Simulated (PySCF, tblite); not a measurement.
# C4H9F: bond homolysis, part 3 of 4

tblite 0.8.0 and PySCF 2.14.0. Atoms count from 0.

### 21 Geometry optimisation at PBE0-D3(BJ)/def2-SVP

This step treats C4H8F radical, labelled `[CH2]C(C)(C)F` (the label fixes atoms and charge, not where charge and spin sit).

What the job is given:

```
{"job": {"xc": "PBE0", "basis": "def2-SVP", "d3": "d3bj", "grid": 1, "kind": "geom"}, "charge": 0, "multiplicity": 2}
C      1.324839    -0.046496    -0.565579
C      0.182106    -0.097735     0.390259
C     -0.783560    -1.228373     0.055600
C     -0.537016     1.245604     0.480340
F      0.698023    -0.364095     1.657008
H      2.353494    -0.031412    -0.171555
H      1.142519     0.064109    -1.638884
H     -1.218663    -1.088856    -0.944659
H     -1.599010    -1.257416     0.793634
H     -0.254753    -2.191683     0.076393
H      0.167517     2.030840     0.788984
H     -0.968068     1.523983    -0.492236
H     -1.347909     1.188024     1.222375
```

Log:

```text
step   0  E = -256.55254903  max force = 0.006579
step   1  E = -256.54934204  max force = 0.046314
step   2  E = -256.55180233  max force = 0.022512
step   3  E = -256.55257386  max force = 0.004920
step   4  E = -256.55261216  max force = 0.000722
step   5  E = -256.55261349  max force = 0.000573
step   6  E = -256.55261482  max force = 0.000063
optimisation converged
```

Run time: 72 s. Hardware: 1 thread of Arm Neoverse N1, shared host.

Relaxation path: (the energy doesn't fall at every step)

```tsv
step	energy from step 0 (eV)	largest force component (eV/Å)
0	0.0000	0.3383
1	0.0873	2.3816
2	0.0203	1.1576
3	-0.0007	0.2530
4	-0.0017	0.0371
5	-0.0018	0.0295
6	-0.0018	0.0032
```

Distances of close pairs at the start and the end, largest changes first:

```tsv
bond	before (Å)	after (Å)	change (Å)
C0–H5	1.102	1.091	-0.011
C0–H6	1.094	1.092	-0.003
C1–C3	1.526	1.525	-0.001
C1–C2	1.524	1.525	+0.001
C1–F4	1.393	1.393	-0.000
C2–H8	1.100	1.100	+0.000
C3–H12	1.101	1.101	-0.000
C2–H9	1.099	1.099	+0.000
```

The next job starts from the end point, and lists it.

```tsv
at the end point	value
point group (found at 0.08 Å tolerance)	Cs
rotational constants (GHz, main isotopes)	4.898, 4.831, 4.722
dipole moment (D)	1.74
⟨S²⟩	0.755
```

### 22 Harmonic vibrations (C4H8F radical): PBE0-D3(BJ)/def2-SVP

What the job is given:

```
{"job": {"xc": "PBE0", "basis": "def2-SVP", "d3": "d3bj", "grid": 2, "kind": "hessian"}, "charge": 0, "multiplicity": 2}
C      1.319460    -0.081389    -0.573628
C      0.180189    -0.108194     0.387255
C     -0.836396    -1.186227     0.026603
C     -0.477680     1.261361     0.520159
F      0.689226    -0.436025     1.642014
H      2.329252    -0.284891    -0.214710
H      1.148046     0.143908    -1.627926
H     -1.270038    -0.999894    -0.966603
H     -1.648361    -1.200271     0.769293
H     -0.350488    -2.172133     0.017556
H      0.263055     2.004695     0.847261
H     -0.900589     1.587585    -0.441124
H     -1.286602     1.218427     1.265095
```

Log:

```text
coarse grid: 10392 points
cycle   1  E = -256.4552770675  dE =  2.477e-01  |g| = 3.787e-01  |ddm| = 2.405e+00
cycle   2  E = -256.4316804163  dE =  2.360e-02  |g| = 4.888e-01  |ddm| = 8.132e-01
cycle   3  E = -256.5139012699  dE = -8.222e-02  |g| = 4.935e-02  |ddm| = 4.608e-01
cycle   4  E = -256.5148492662  dE = -9.480e-04  |g| = 2.052e-02  |ddm| = 6.363e-02
cycle   5  E = -256.5150739827  dE = -2.247e-04  |g| = 3.446e-03  |ddm| = 2.303e-02
cycle   6  E = -256.5150827238  dE = -8.741e-06  |g| = 1.774e-03  |ddm| = 5.666e-03
final grid: 99416 points
cycle   7  E = -256.5525894246  dE = -2.431e-05  |g| = 5.955e-03  |ddm| = 1.622e-02
cycle   8  E = -256.5525797742  dE =  9.650e-06  |g| = 7.803e-03  |ddm| = 1.239e-02
cycle   9  E = -256.5526067545  dE = -2.698e-05  |g| = 7.018e-04  |ddm| = 6.772e-03
cycle  10  E = -256.5526069424  dE = -1.879e-07  |g| = 1.502e-04  |ddm| = 7.441e-04
cycle  11  E = -256.5526069588  dE = -1.635e-08  |g| = 5.115e-05  |ddm| = 2.110e-04
cycle  12  E = -256.5526069613  dE = -2.529e-09  |g| = 2.448e-05  |ddm| = 1.048e-04
cycle  13  E = -256.5526069617  dE = -4.260e-10  |g| = 5.214e-06  |ddm| = 3.734e-05
cycle  14  E = -256.5526069617  dE = -1.847e-11  |g| = 1.220e-06  |ddm| = 9.847e-06
converged SCF energy = -256.5526069617

mode    cm-1
  1    -122.7
  2     225.9
  3     267.2
  4     300.3
  5     337.0
  6     404.0
  7     408.0
  8     472.6
  9     502.0
 10     787.2
 11     887.2
 12     924.8
 13     947.4
 14     993.3
 15    1017.2
 16    1202.8
 17    1241.2
 18    1278.2
 19    1372.2
 20    1384.7
 21    1417.0
 22    1441.3
 23    1450.2
 24    1463.8
 25    1477.9
 26    3061.3
 27    3064.3
 28    3163.5
 29    3167.9
 30    3173.6
 31    3175.2
 32    3182.2
 33    3313.0
ZPE 284.872  H(298)-E 305.137  G(298)-E 206.423 kJ/mol  S 331.09 J/(mol K)
```

Run time: 11 min. Hardware: 1 thread of Arm Neoverse N1, shared host; peak memory 1.8 GiB.

Zero-point energy 284.87 kJ/mol (xTB gave 278.54). The log holds an imaginary mode, so this geometry is no minimum and the value is not that of one.

### 23 Single point (C4H8F radical): M06-2X/def2-TZVP

Geometry: PBE0-D3(BJ)/def2-SVP.

Settings changed since step 22:

```diff
@@ -1,2 +1,2 @@
-{"job": {"xc": "PBE0", "basis": "def2-SVP", "d3": "d3bj", "grid": 2, "kind": "hessian"}, "charge": 0, "multiplicity": 2}
+{"job": {"kind": "sp", "xc": "M06-2X", "basis": "def2-TZVP", "grid": 3}, "charge": 0, "multiplicity": 2}
 C      1.319460    -0.081389    -0.573628
```

Log:

```text
coarse grid: 45800 points
cycle   1  E = -256.9506491160  dE =  4.593e-01  |g| = 3.647e-01  |ddm| = 1.747e+00
cycle   2  E = -256.9568845074  dE = -6.235e-03  |g| = 4.111e-01  |ddm| = 5.516e-01
cycle   3  E = -257.0068790335  dE = -4.999e-02  |g| = 4.043e-02  |ddm| = 2.516e-01
cycle   4  E = -257.0076073879  dE = -7.284e-04  |g| = 2.098e-02  |ddm| = 5.169e-02
cycle   5  E = -257.0078485945  dE = -2.412e-04  |g| = 4.862e-03  |ddm| = 1.963e-02
cycle   6  E = -257.0078727151  dE = -2.412e-05  |g| = 1.659e-03  |ddm| = 8.024e-03
cycle   7  E = -257.0078757278  dE = -3.013e-06  |g| = 7.549e-04  |ddm| = 3.367e-03
final grid: 149200 points
cycle   8  E = -257.0089682173  dE = -8.576e-06  |g| = 1.454e-03  |ddm| = 1.002e-02
cycle   9  E = -257.0089685189  dE = -3.016e-07  |g| = 1.337e-03  |ddm| = 2.112e-03
cycle  10  E = -257.0089692482  dE = -7.293e-07  |g| = 1.632e-04  |ddm| = 9.151e-04
cycle  11  E = -257.0089692628  dE = -1.462e-08  |g| = 1.190e-04  |ddm| = 2.094e-04
cycle  12  E = -257.0089692696  dE = -6.759e-09  |g| = 2.072e-05  |ddm| = 1.085e-04
converged SCF energy = -257.0089692696
```

It took 73 s on 1 thread of Arm Neoverse N1, shared host; peak memory 0.88 GiB.

### 24 Bond homolysis: M06-2X/def2-TZVP

This step combines the energies above: geometries from PBE0-D3(BJ)/def2-SVP, zero-point and thermal terms from PBE0-D3(BJ)/def2-SVP.

What the job is given:

```
{"job": {"kind": "bd", "cap": 8, "geom": {"xc": "PBE0", "basis": "def2-SVP", "d3": "d3bj", "grid": 1}, "hess": 1, "level": {"xc": "M06-2X", "basis": "def2-TZVP", "grid": 3}}, "charge": 0, "multiplicity": 1}
C      1.249650     0.006140    -0.751469
C      0.152604    -0.089840     0.294162
C     -0.850280    -1.182317    -0.032908
C     -0.523170     1.248947     0.533489
F      0.768926    -0.452461     1.494525
H      0.836623     0.286671    -1.731484
H      1.991410     0.762265    -0.455689
H      1.763601    -0.960790    -0.852795
H     -1.382826    -0.960291    -0.969306
H     -1.589635    -1.273469     0.776039
H     -0.337931    -2.149115    -0.143530
H      0.219423     1.998132     0.844372
H     -1.020358     1.608032    -0.379489
H     -1.276900     1.158884     1.329219
```

Output (the driver's rows laid out field by field):

```text
homolysis bond by bond, M06-2X/def2-TZVP // PBE0-D3(BJ)/def2-SVP

row 1
  atoms                   1 4
  elements                C F
  length                  1.3972
  fragments               formula C4H9, charge 0, multiplicity 2, smiles C[C](C)C, kept yes, pieces 1, point_group C3v, largest_spin C 0.908; formula F, charge 0, multiplicity 2, smiles [F], kept yes, pieces 1
  electronic              499.05
  zero_kelvin             480.6
  enthalpy                486.85
  free_energy             437.63

row 2
  atoms                   0 1
  elements                C C
  length                  1.5186
  fragments               formula CH3, charge 0, multiplicity 2, smiles [CH3], kept yes, pieces 1, point_group D3h, largest_spin C 1.111; formula C3H6F, charge 0, multiplicity 2, smiles C[C](C)F, kept yes, pieces 1, point_group Cs, largest_spin C 0.879
  electronic              400.74
  zero_kelvin             369.21
  enthalpy                377.18
  free_energy             320.34

row 3
  atoms                   0 5
  elements                C H
  length                  1.0999
  fragments               formula C4H8F, charge 0, multiplicity 2, smiles [CH2]C(C)(C)F, kept yes, pieces 1, point_group Cs, faults imaginary_mode, largest_spin C 1.05; formula H, charge 0, multiplicity 2, smiles [H], kept yes, pieces 1
  electronic              460.6
  zero_kelvin             421.06
  enthalpy                428.33
  free_energy             387.67
```

It took 52 min on 1 thread of Arm Neoverse N1, shared host.

Some single points behind these values are not shown above.

Dissociation energies (kJ/mol, gas phase, 298 K for the thermal columns):

```tsv
bond	fragments	electronic	enthalpy	free energy
C1–F4	C[C](C)C + [F]	499.1	486.9	437.6
C0–C1	[CH3] + C[C](C)F	400.7	377.2	320.3
C0–H5	[CH2]C(C)(C)F + [H]	460.6	428.3	387.7
```

The driver flags rows whose values are rough: an imaginary mode (C0–H5).

### 25 Single point (C4H9F): PBE-D3(BJ)/def2-TZVP

Geometry: PBE0-D3(BJ)/def2-SVP.

Settings changed since step 24:

```diff
@@ -1,2 +1,2 @@
-{"job": {"kind": "bd", "cap": 8, "geom": {"xc": "PBE0", "basis": "def2-SVP", "d3": "d3bj", "grid": 1}, "hess": 1, "level": {"xc": "M06-2X", "basis": "def2-TZVP", "grid": 3}}, "charge": 0, "multiplicity": 1}
+{"job": {"kind": "sp", "xc": "PBE", "basis": "def2-TZVP", "d3": "d3bj", "grid": 2}, "charge": 0, "multiplicity": 1}
 C      1.249650     0.006140    -0.751469
```

Log:

```text
coarse grid: 11016 points
cycle   1  E = -257.3773140885  dE =  1.694e-01  |g| = 7.208e-01  |ddm| = 2.506e+00
cycle   2  E = -257.2046495962  dE =  1.727e-01  |g| = 1.181e+00  |ddm| = 2.098e+00
cycle   3  E = -257.4880789420  dE = -2.834e-01  |g| = 1.459e-01  |ddm| = 1.596e+00
cycle   4  E = -257.4911236903  dE = -3.045e-03  |g| = 5.728e-02  |ddm| = 1.397e-01
cycle   5  E = -257.4917229300  dE = -5.992e-04  |g| = 8.357e-03  |ddm| = 4.329e-02
cycle   6  E = -257.4917343016  dE = -1.137e-05  |g| = 4.064e-03  |ddm| = 8.978e-03
cycle   7  E = -257.4917380002  dE = -3.699e-06  |g| = 3.749e-04  |ddm| = 3.484e-03
final grid: 104784 points
cycle   8  E = -257.4858082609  dE = -1.032e-04  |g| = 1.490e-02  |ddm| = 8.729e-02
cycle   9  E = -257.4857053421  dE =  1.029e-04  |g| = 2.672e-02  |ddm| = 2.688e-02
cycle  10  E = -257.4858559401  dE = -1.506e-04  |g| = 3.374e-03  |ddm| = 1.817e-02
cycle  11  E = -257.4858576337  dE = -1.694e-06  |g| = 7.623e-04  |ddm| = 3.436e-03
cycle  12  E = -257.4858577487  dE = -1.151e-07  |g| = 8.502e-05  |ddm| = 7.318e-04
cycle  13  E = -257.4858577497  dE = -1.003e-09  |g| = 5.214e-05  |ddm| = 1.106e-04
converged SCF energy = -257.4858577497
```

Run time: 30 s. Hardware: 1 thread of Arm Neoverse N1, shared host; peak memory 0.73 GiB.

### 26 Single point (C4H9 radical): PBE-D3(BJ)/def2-TZVP

Geometry: PBE0-D3(BJ)/def2-SVP.

What the job is given:

```
{"job": {"kind": "sp", "xc": "PBE", "basis": "def2-TZVP", "d3": "d3bj", "grid": 2}, "charge": 0, "multiplicity": 2}
C      1.265659     0.013994    -0.781165
C      0.022686    -0.013915     0.039241
C     -0.872047    -1.201102    -0.054738
C     -0.537954     1.271968     0.539983
H      1.057835     0.283840    -1.839234
H      1.987867     0.757441    -0.406837
H      1.763819    -0.968881    -0.803741
H     -1.509548    -1.169022    -0.964699
H     -1.559522    -1.265365     0.804197
H     -0.300490    -2.141821    -0.109248
H      0.253759     1.962262     0.873501
H     -1.110317     1.808982    -0.247154
H     -1.235076     1.116487     1.379257
```

Log:

```text
coarse grid: 9928 points
cycle   1  E = -157.5436850928  dE =  2.894e-02  |g| = 4.149e-01  |ddm| = 1.715e+00
cycle   2  E = -157.4017838780  dE =  1.419e-01  |g| = 6.490e-01  |ddm| = 1.129e+00
cycle   3  E = -157.6378637470  dE = -2.361e-01  |g| = 5.726e-02  |ddm| = 8.805e-01
cycle   4  E = -157.6390312624  dE = -1.168e-03  |g| = 3.480e-02  |ddm| = 8.453e-02
cycle   5  E = -157.6396053344  dE = -5.741e-04  |g| = 3.341e-03  |ddm| = 3.246e-02
cycle   6  E = -157.6396111380  dE = -5.804e-06  |g| = 1.257e-03  |ddm| = 6.056e-03
final grid: 93184 points
cycle   7  E = -157.6264421448  dE = -6.617e-05  |g| = 8.891e-03  |ddm| = 5.981e-02
cycle   8  E = -157.6263870738  dE =  5.507e-05  |g| = 1.341e-02  |ddm| = 1.822e-02
cycle   9  E = -157.6264810311  dE = -9.396e-05  |g| = 8.453e-04  |ddm| = 1.185e-02
cycle  10  E = -157.6264813788  dE = -3.477e-07  |g| = 3.336e-04  |ddm| = 1.435e-03
cycle  11  E = -157.6264814303  dE = -5.153e-08  |g| = 4.251e-05  |ddm| = 2.903e-04
cycle  12  E = -157.6264814313  dE = -9.733e-10  |g| = 1.616e-05  |ddm| = 1.089e-04
converged SCF energy = -157.6264814313
```

Run time: 24 s. Hardware: 1 thread of Arm Neoverse N1, shared host.

### 27 Single point (F radical): PBE-D3(BJ)/def2-TZVP

Geometry: atom.

What the job is given:

```
{"job": {"kind": "sp", "xc": "PBE", "basis": "def2-TZVP", "d3": "d3bj", "grid": 2}, "charge": 0, "multiplicity": 2}
F      0.000000     0.000000     0.000000
```

Log:

```text
coarse grid: 1088 points
cycle   1  E = -99.6616994694  dE = -2.594e-02  |g| = 1.231e-01  |ddm| = 4.772e-01
cycle   2  E = -99.6654009308  dE = -3.701e-03  |g| = 1.578e-02  |ddm| = 5.609e-02
cycle   3  E = -99.6654174335  dE = -1.650e-05  |g| = 1.405e-02  |ddm| = 1.177e-02
cycle   4  E = -99.6654697285  dE = -5.229e-05  |g| = 2.936e-03  |ddm| = 7.141e-03
cycle   5  E = -99.6654721255  dE = -2.397e-06  |g| = 1.800e-04  |ddm| = 1.308e-03
final grid: 11608 points
cycle   6  E = -99.6691268030  dE = -4.825e-06  |g| = 9.075e-04  |ddm| = 2.771e-03
cycle   7  E = -99.6691267044  dE =  9.857e-08  |g| = 1.088e-03  |ddm| = 8.025e-04
cycle   8  E = -99.6691270243  dE = -3.199e-07  |g| = 3.671e-05  |ddm| = 4.651e-04
cycle   9  E = -99.6691270248  dE = -5.409e-10  |g| = 4.002e-06  |ddm| = 2.507e-05
converged SCF energy = -99.6691270248
```

Wall time 0.29 s (1 thread of Arm Neoverse N1, shared host).

### 28 Single point (CH3 radical): PBE-D3(BJ)/def2-TZVP

Geometry: PBE0-D3(BJ)/def2-SVP.

What the job is given:

```
{"job": {"kind": "sp", "xc": "PBE", "basis": "def2-TZVP", "d3": "d3bj", "grid": 2}, "charge": 0, "multiplicity": 2}
C      1.465680     0.025893    -0.959465
H      0.727361     0.307486    -1.710832
H      1.957902     0.795078    -0.363572
H      1.711193    -1.024965    -0.803222
```

Log:

```text
coarse grid: 2952 points
cycle   1  E = -39.7735548559  dE = -1.627e-01  |g| = 1.793e-01  |ddm| = 8.289e-01
cycle   2  E = -39.7614087815  dE =  1.215e-02  |g| = 2.337e-01  |ddm| = 2.712e-01
cycle   3  E = -39.7919567899  dE = -3.055e-02  |g| = 1.078e-02  |ddm| = 1.672e-01
cycle   4  E = -39.7920263963  dE = -6.961e-05  |g| = 1.681e-03  |ddm| = 8.341e-03
cycle   5  E = -39.7920291937  dE = -2.797e-06  |g| = 2.957e-04  |ddm| = 1.999e-03
final grid: 27328 points
cycle   6  E = -39.7889471747  dE = -1.456e-05  |g| = 4.103e-03  |ddm| = 1.288e-02
cycle   7  E = -39.7889398369  dE =  7.338e-06  |g| = 5.459e-03  |ddm| = 5.935e-03
cycle   8  E = -39.7889554569  dE = -1.562e-05  |g| = 1.130e-04  |ddm| = 3.585e-03
cycle   9  E = -39.7889554651  dE = -8.237e-09  |g| = 1.471e-05  |ddm| = 9.468e-05
converged SCF energy = -39.7889554651
```

It took 0.97 s on 1 thread of Arm Neoverse N1, shared host.

### 29 Single point (C₃H₆F radical): PBE-D3(BJ)/def2-TZVP

Geometry: PBE0-D3(BJ)/def2-SVP.

What the job is given:

```
{"job": {"kind": "sp", "xc": "PBE", "basis": "def2-TZVP", "d3": "d3bj", "grid": 2}, "charge": 0, "multiplicity": 2}
C     -0.059423    -0.099230     0.543541
C     -0.802715    -1.242586    -0.032743
C     -0.546624     1.298557     0.521259
F      0.627372    -0.410241     1.661984
H     -1.194224    -0.988740    -1.028157
H     -1.664735    -1.536698     0.601561
H     -0.152447    -2.125958    -0.126353
H      0.263811     1.996284     0.782670
H     -0.929079     1.563171    -0.474825
H     -1.366999     1.462723     1.250611
```

Log:

```text
coarse grid: 8064 points
cycle   1  E = -217.4795961911  dE =  1.960e-01  |g| = 4.182e-01  |ddm| = 1.623e+00
cycle   2  E = -217.3781566517  dE =  1.014e-01  |g| = 6.697e-01  |ddm| = 1.142e+00
cycle   3  E = -217.5505660603  dE = -1.724e-01  |g| = 1.055e-01  |ddm| = 8.144e-01
cycle   4  E = -217.5540094830  dE = -3.443e-03  |g| = 3.505e-02  |ddm| = 9.208e-02
cycle   5  E = -217.5545003137  dE = -4.908e-04  |g| = 4.658e-03  |ddm| = 2.293e-02
cycle   6  E = -217.5545091382  dE = -8.824e-06  |g| = 1.751e-03  |ddm| = 8.871e-03
final grid: 77464 points
cycle   7  E = -217.5504802078  dE = -6.239e-05  |g| = 8.864e-03  |ddm| = 3.886e-02
cycle   8  E = -217.5504127180  dE =  6.749e-05  |g| = 1.530e-02  |ddm| = 2.059e-02
cycle   9  E = -217.5505150417  dE = -1.023e-04  |g| = 2.469e-03  |ddm| = 1.164e-02
cycle  10  E = -217.5505169441  dE = -1.902e-06  |g| = 2.791e-04  |ddm| = 2.696e-03
cycle  11  E = -217.5505169757  dE = -3.160e-08  |g| = 5.865e-05  |ddm| = 3.200e-04
cycle  12  E = -217.5505169775  dE = -1.832e-09  |g| = 2.073e-05  |ddm| = 1.141e-04
converged SCF energy = -217.5505169775
```

Run time: 17 s. Hardware: 1 thread of Arm Neoverse N1, shared host.

### 30 Single point (C4H8F radical): PBE-D3(BJ)/def2-TZVP

Geometry: PBE0-D3(BJ)/def2-SVP.

What the job is given:

```
{"job": {"kind": "sp", "xc": "PBE", "basis": "def2-TZVP", "d3": "d3bj", "grid": 2}, "charge": 0, "multiplicity": 2}
C      1.319460    -0.081389    -0.573628
C      0.180189    -0.108194     0.387255
C     -0.836396    -1.186227     0.026603
C     -0.477680     1.261361     0.520159
F      0.689226    -0.436025     1.642014
H      2.329252    -0.284891    -0.214710
H      1.148046     0.143908    -1.627926
H     -1.270038    -0.999894    -0.966603
H     -1.648361    -1.200271     0.769293
H     -0.350488    -2.172133     0.017556
H      0.263055     2.004695     0.847261
H     -0.900589     1.587585    -0.441124
H     -1.286602     1.218427     1.265095
```

Log:

```text
coarse grid: 10392 points
cycle   1  E = -256.7250772502  dE =  1.960e-01  |g| = 4.714e-01  |ddm| = 1.776e+00
cycle   2  E = -256.5847366945  dE =  1.403e-01  |g| = 7.781e-01  |ddm| = 1.396e+00
cycle   3  E = -256.8165527003  dE = -2.318e-01  |g| = 1.057e-01  |ddm| = 1.050e+00
cycle   4  E = -256.8198963345  dE = -3.344e-03  |g| = 4.218e-02  |ddm| = 1.145e-01
cycle   5  E = -256.8205857034  dE = -6.894e-04  |g| = 7.379e-03  |ddm| = 3.446e-02
cycle   6  E = -256.8206039929  dE = -1.829e-05  |g| = 4.032e-03  |ddm| = 8.194e-03
cycle   7  E = -256.8206118246  dE = -7.832e-06  |g| = 6.188e-04  |ddm| = 3.777e-03
final grid: 99416 points
cycle   8  E = -256.8149125748  dE = -8.966e-05  |g| = 9.389e-03  |ddm| = 5.174e-02
cycle   9  E = -256.8148356839  dE =  7.689e-05  |g| = 1.639e-02  |ddm| = 1.984e-02
cycle  10  E = -256.8149512083  dE = -1.155e-04  |g| = 2.233e-03  |ddm| = 1.275e-02
cycle  11  E = -256.8149527170  dE = -1.509e-06  |g| = 4.618e-04  |ddm| = 2.307e-03
cycle  12  E = -256.8149527987  dE = -8.173e-08  |g| = 8.573e-05  |ddm| = 4.811e-04
cycle  13  E = -256.8149528014  dE = -2.715e-09  |g| = 4.077e-05  |ddm| = 1.007e-04
converged SCF energy = -256.8149528014
```

Run time: 33 s. Hardware: 1 thread of Arm Neoverse N1, shared host; peak memory 0.74 GiB.

### 31 Single point (H radical): PBE-D3(BJ)/def2-TZVP

Geometry: atom.

What the job is given:

```
{"job": {"kind": "sp", "xc": "PBE", "basis": "def2-TZVP", "d3": "d3bj", "grid": 2}, "charge": 0, "multiplicity": 2}
H      0.000000     0.000000     0.000000
```

Log:

```text
coarse grid: 624 points
cycle   1  E = -0.4963127014  dE = -5.083e-02  |g| = 4.842e-02  |ddm| = 3.737e-01
cycle   2  E = -0.4995949534  dE = -3.282e-03  |g| = 6.784e-03  |ddm| = 1.446e-01
cycle   3  E = -0.4996596535  dE = -6.470e-05  |g| = 5.292e-05  |ddm| = 1.763e-02
cycle   4  E = -0.4996596584  dE = -4.864e-09  |g| = 3.860e-06  |ddm| = 1.804e-04
final grid: 5376 points
cycle   5  E = -0.4996387452  dE = -1.244e-07  |g| = 5.612e-05  |ddm| = 9.932e-04
cycle   6  E = -0.4996387469  dE = -1.626e-09  |g| = 4.313e-06  |ddm| = 4.526e-05
converged SCF energy = -0.4996387469
```

Run time: 0.09 s. Hardware: 1 thread of Arm Neoverse N1, shared host.

(Continued in part 4 of 4.)
